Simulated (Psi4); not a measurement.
# CH3AlN− ([Al(CN)H3]-) at MN15/cc-pVQZ (density fitting, sweep point 5)

What is the vertical ionisation energy of CH3AlN− ([Al(CN)H3]-) at MN15/cc-pVQZ (density fitting, sweep point 5)? Input form: a Python script.

Program for the calculation: Psi4 1.11.

**1. The structure to begin with**

CH3AlN− has 6 atoms, charge -1, and is taken as a singlet. As SMILES, `[H][Al-]([H])([H])[C]#N`. Geometry: a GFN2-xTB relaxation, a rough one for these elements and not checked as a minimum.

Bond lengths: Al1–C2 2.026 Å, C2–N3 1.159 Å, Al1–H4 1.614 Å, Al1–H5 1.616 Å, Al1–H6 1.614 Å. Angles: Al1–C2–N3 178.7°, C2–Al1–H4 107.8°, C2–Al1–H5 108.1°, C2–Al1–H6 107.8°, H4–Al1–H5 111.0°, H4–Al1–H6 111.0°, H5–Al1–H6 111.0°.

**2. A single-point energy at MN15/cc-pVQZ (density fitting, sweep point 5)**

The input, calc.py:

```python
import psi4

psi4.set_memory(1600000000)
psi4.set_num_threads(1)
psi4.set_output_file('psi4.out', False)

mol = psi4.geometry("""
-1 1
Al    -0.006940     0.007910    -0.620420
C      0.003570    -0.008410     1.405440
N      0.029370    -0.033690     2.563760
H      1.527250     0.022600    -1.121070
H     -0.786890     1.336660    -1.107190
H     -0.766370    -1.325080    -1.120530
units angstrom
symmetry c1
""")

psi4.set_options({
    'puream': True,
    'scf_type': 'df',
    'dft_radial_points': 99,
    'dft_spherical_points': 590,
})

result = psi4.energy('mn15/cc-pVQZ')
print('E =', round(result, 9))
```

Command:

```
$ python calc.py
```

psi4.out:

```text
[...]
  Running in c1 symmetry.
[...]
  Nuclear repulsion =   74.064801638187475
[...]
  Multiplicity = 1
[...]
  Nalpha       = 15
  Nbeta        = 15
[...]
    Number of basis functions: 259
[...]
   @DF-RKS iter   1:  -336.82048895843172   -9.12990e-01   2.27485e-03 ADIIS/DIIS
[...]
   @DF-RKS iter   8:  -336.99959610279166   -4.59162e-08   1.60058e-07 DIIS
[...]
    Orbital Energies [Eh]
    ---------------------
    Doubly Occupied:
       1A    -55.062173     2A    -13.915028     3A     -9.874623
       4A     -3.857472     5A     -2.543710     6A     -2.541671
       7A     -2.541660     8A     -0.756282     9A     -0.343982
      10A     -0.251932    11A     -0.210680    12A     -0.210656
      13A     -0.196336    14A     -0.141166    15A     -0.141057
[...]
  @DF-RKS Final Energy:  -336.99959610279166
   => Energetics <=
    Nuclear Repulsion Energy =             74.0648016381874754
    One-Electron Energy =                -617.1854562254392249
    Two-Electron Energy =                 224.4743625071167799
    DFT Exchange-Correlation Energy =     -18.3533040226567543
    Empirical Dispersion Energy =           0.0000000000000000
    VV10 Nonlocal Energy =                  0.0000000000000000
    Total Energy =                       -336.9995961027916564
[...]
 Multipole Moments:
 ------------------------------------------------------------------------------------
     Multipole            Electronic (a.u.)      Nuclear  (a.u.)        Total (a.u.)
 ------------------------------------------------------------------------------------
 L = 1.  Multiply by 2.5417464519 to convert [e a0] to [Debye]
 Dipole X            :          0.0222332           -0.0261192           -0.0038860
 Dipole Y            :         -0.0348596            0.0357196            0.0008600
 Dipole Z            :          4.0389322           -3.6686402            0.3702920
 Magnitude           :                                                    0.3703134
[...]
```

On the terminal:

```text
E = -336.999596103
```

Run time: 79 s. Hardware: 1 thread of AMD EPYC 9R14 (Zen 4), shared host; peak memory 1.3 GiB.

**3. Doublet neutral CH3AlN**

The input, ch3aln.py:

```python
import psi4

psi4.set_memory(1600000000)
psi4.set_num_threads(1)
psi4.core.set_output_file('output.dat', False)

mol = psi4.geometry("""
0 2
Al    -0.006940     0.007910    -0.620420
C      0.003570    -0.008410     1.405440
N      0.029370    -0.033690     2.563760
H      1.527250     0.022600    -1.121070
H     -0.786890     1.336660    -1.107190
H     -0.766370    -1.325080    -1.120530
units angstrom
symmetry c1
""")

psi4.set_options({
    'basis': 'cc-pVQZ',
    'reference': 'uks',
    'puream': True,
    'scf_type': 'df',
    'dft_radial_points': 99,
    'dft_spherical_points': 590,
    'maxiter': 150,
})

e_tot = psi4.energy("MN15", molecule=mol)
print('E =', round(e_tot, 9))
for k, v in sorted(psi4.core.scalar_variables().items()):
    print(f'{k:45s} {v:18.10f}')
```

Command:

```
$ python ch3aln.py
```

output.dat:

```text
[...]
  Running in c1 symmetry.
[...]
  Nuclear repulsion =   74.064801638187475
[...]
  Multiplicity = 2
[...]
  Nalpha       = 15
  Nbeta        = 14
[...]
    Number of basis functions: 259
[...]
   @DF-UKS iter   1:  -336.63754236678818   -7.30043e-01   2.20045e-03 ADIIS/DIIS
[...]
   @DF-UKS iter  15:  -336.79558703242424   -6.08546e-07   4.30837e-07 DIIS
[...]
   @S^2 Observed:                7.602631071E-01
[...]
    Orbital Energies [Eh]
    ---------------------
    Alpha Occupied:
       1A    -55.315203     2A    -14.110307     3A    -10.063773
       4A     -4.108975     5A     -2.797275     6A     -2.793208
       7A     -2.791637     8A     -0.947479     9A     -0.563861
      10A     -0.480983    11A     -0.428202    12A     -0.400661
      13A     -0.398814    14A     -0.389553    15A     -0.371654
    Alpha Virtual:
      16A      0.002621    17A      0.009036    18A      0.018108
      19A      0.061864    20A      0.065034    21A      0.067583
      22A      0.099078    23A      0.106569    24A      0.114083
      25A      0.135674    26A      0.174697    27A      0.185371
[...]
  @DF-UKS Final Energy:  -336.79558703242424
   => Energetics <=
    Nuclear Repulsion Energy =             74.0648016381874754
    One-Electron Energy =                -610.6925475288924190
    Two-Electron Energy =                 218.0127529415260312
    DFT Exchange-Correlation Energy =     -18.1805940832452322
    Empirical Dispersion Energy =           0.0000000000000000
    VV10 Nonlocal Energy =                  0.0000000000000000
    Total Energy =                       -336.7955870324241801
[...]
 Multipole Moments:
 ------------------------------------------------------------------------------------
     Multipole            Electronic (a.u.)      Nuclear  (a.u.)        Total (a.u.)
 ------------------------------------------------------------------------------------
 L = 1.  Multiply by 2.5417464519 to convert [e a0] to [Debye]
 Dipole X            :         -0.2211713           -0.0261192           -0.2472905
 Dipole Y            :          0.3821175            0.0357196            0.4178371
 Dipole Z            :          2.0829309           -3.6686402           -1.5857093
 Magnitude           :                                                    1.6583771
[...]
```

The script printed:

```text
E = -336.795587032
CURRENT ENERGY                                   -336.7955870324
CURRENT REFERENCE ENERGY                         -336.7955870324
DD SOLVATION ENERGY                                 0.0000000000
DFT FUNCTIONAL TOTAL ENERGY                      -336.7955870324
DFT TOTAL ENERGY                                 -336.7955870324
DFT VV10 ENERGY                                     0.0000000000
DFT XC ENERGY                                     -18.1805940832
GRID ELECTRONS ALPHA                               15.0000000221
GRID ELECTRONS BETA                                14.0000000177
GRID ELECTRONS TOTAL                               29.0000000399
NUCLEAR REPULSION ENERGY                           74.0648016382
ONE-ELECTRON ENERGY                              -610.6925475289
PCM POLARIZATION ENERGY                             0.0000000000
PE ENERGY                                           0.0000000000
SCF ITERATION ENERGY                             -336.7955870324
SCF ITERATIONS                                     15.0000000000
SCF TOTAL ENERGY                                 -336.7955870324
TWO-ELECTRON ENERGY                               218.0127529415
XC GRID RADIAL POINTS                              99.0000000000
XC GRID SPHERICAL POINTS                          590.0000000000
XC GRID TOTAL POINTS                           337863.0000000000
```

It took 3.8 min on 1 thread of AMD EPYC 9R14 (Zen 4), shared host; peak memory 1.3 GiB.

**4. Results**

At MN15/cc-pVQZ (density fitting, sweep point 5):

```
                                                              quantity          value
                                         singlet CH3AlN−: total energy  -336.99960 Eh
                                          singlet CH3AlN−: HOMO energy       -3.84 eV
                                          singlet CH3AlN−: LUMO energy        5.39 eV
singlet CH3AlN−: HOMO–LUMO gap (to an unbound level, set by the basis)        9.23 eV
                                  doublet neutral CH3AlN: total energy  -336.79559 Eh
                                 doublet neutral CH3AlN: dipole moment         4.22 D
            doublet neutral CH3AlN: HOMO energy (highest over α and β)       -9.47 eV
             doublet neutral CH3AlN: LUMO energy (lowest over α and β)       -7.23 eV
                                          doublet neutral CH3AlN: ⟨S²⟩          0.760
                   vertical detachment energy (to the doublet neutral)       5.551 eV
```

**Reading.** The vertical ionisation energy comes to 5.55 eV (128 kcal/mol). The negative HOMO energy of the first species, 3.84 eV, lies 1.71 eV below that difference.
